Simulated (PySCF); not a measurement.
# [NH4]+ (ammonium): B3LYP/def2-TZVP

Aim: the vertical ionisation energy of [NH4]+ (ammonium) at B3LYP/def2-TZVP, from 2 runs. 

The calculation is run with PySCF 2.14.0.

### 1 The molecule

The species is [NH4]+ (5 atoms), meant as a singlet with charge +1. As SMILES, `[NH4+]`. The coordinates come from a GFN2-xTB relaxation.

Bond lengths: N1–H2 1.030 Å, N1–H3 1.029 Å, N1–H4 1.030 Å, N1–H5 1.030 Å. Angles: H2–N1–H3 109.5°, H2–N1–H4 109.4°, H2–N1–H5 109.5°, H3–N1–H4 109.5°, H3–N1–H5 109.4°, H4–N1–H5 109.5°.

### 2 The energy at B3LYP/def2-TZVP

Input file input.py:

```python
from pyscf import gto, dft

molecule = gto.M(
    atom='''
N      0.000080     0.000050    -0.000010
H      0.455870    -0.450720     0.805650
H     -0.977900     0.217540     0.236550
H      0.024080    -0.637350    -0.808220
H      0.497880     0.870480    -0.233970
''',
    verbose=3,
    max_memory=1860,
    basis='def2-tzvp',
    charge=1,
)

mf = dft.RKS(molecule)
mf.xc = 'b3lyp'
mf.conv_tol = 1e-10
mf.grids.level = 6
mf.kernel()
if not mf.converged:
    mf = mf.newton().run(mf.mo_coeff, mf.mo_occ)

e_tot = mf.e_tot
print(f'total energy: {e_tot:.8f} hartree')
```

The run is started by

```sh
$ OMP_NUM_THREADS=1 python input.py
```

Standard output:

```text
converged SCF energy = -56.9237925960029
total energy: -56.92379260 hartree
```

Wall time 5.1 s (1 thread of Arm Neoverse V1, shared host); peak memory 0.28 GiB.

### 3 Doublet [NH4]2+

Input file mol.xyz:

```xyz
5
H4N
N      0.000080     0.000050    -0.000010
H      0.455870    -0.450720     0.805650
H     -0.977900     0.217540     0.236550
H      0.024080    -0.637350    -0.808220
H      0.497880     0.870480    -0.233970
```

Input file job.py:

```python
from pyscf import gto, dft

system = gto.M(
    atom='mol.xyz',
    spin=1,
    max_memory=1860,
    verbose=3,
    basis='def2-tzvp',
    charge=2,
)

mf = dft.UKS(system)
mf.xc = 'b3lyp'
mf.grids.level = 6
mf.conv_tol = 1e-10
mf.kernel()
if not mf.converged:
    mf = mf.newton().run(mf.mo_coeff, mf.mo_occ)

energy = mf.e_tot
print('E = %.10f Eh' % energy)
```

The run is started by

```sh
$ OMP_NUM_THREADS=1 python job.py
```

Standard output:

```text
WARN: HOMO -0.528575087796288 >= LUMO -0.528575087796289

converged SCF energy = -55.9510783012006  <S^2> = 0.75186166  2S+1 = 2.0018608
E = -55.9510783012 Eh
```

Run time: 17 s. Hardware: 1 thread of Arm Neoverse V1, shared host; peak memory 0.31 GiB.

### 4 What came out

At B3LYP/def2-TZVP:

| quantity | value |
| --- | --- |
| singlet [NH4]+: total energy | -56.92379 Eh |
| singlet [NH4]+: HOMO energy | -22.43 eV |
| singlet [NH4]+: LUMO energy | -6.36 eV |
| singlet [NH4]+: HOMO–LUMO gap | 16.07 eV |
| doublet [NH4]2+: total energy | -55.95108 Eh |
| doublet [NH4]2+: HOMO energy (highest over α and β) | -33.76 eV |
| doublet [NH4]2+: LUMO energy (lowest over α and β) | -30.51 eV |
| doublet [NH4]2+: ⟨S²⟩ | 0.752 |
| vertical ionisation energy (to the doublet dication) | 26.469 eV |

In words: Removing an electron at fixed nuclei costs 26.47 eV (2554 kJ/mol). The negative HOMO energy of the first species, 22.43 eV, lies 4.04 eV below that difference. Mulliken charges (singlet [NH4]+) run from -0.39 on N1 to +0.35 on H5; they depend strongly on the basis. Mulliken charges (doublet [NH4]2+) run from -0.02 on N1 to +0.51 on H2.
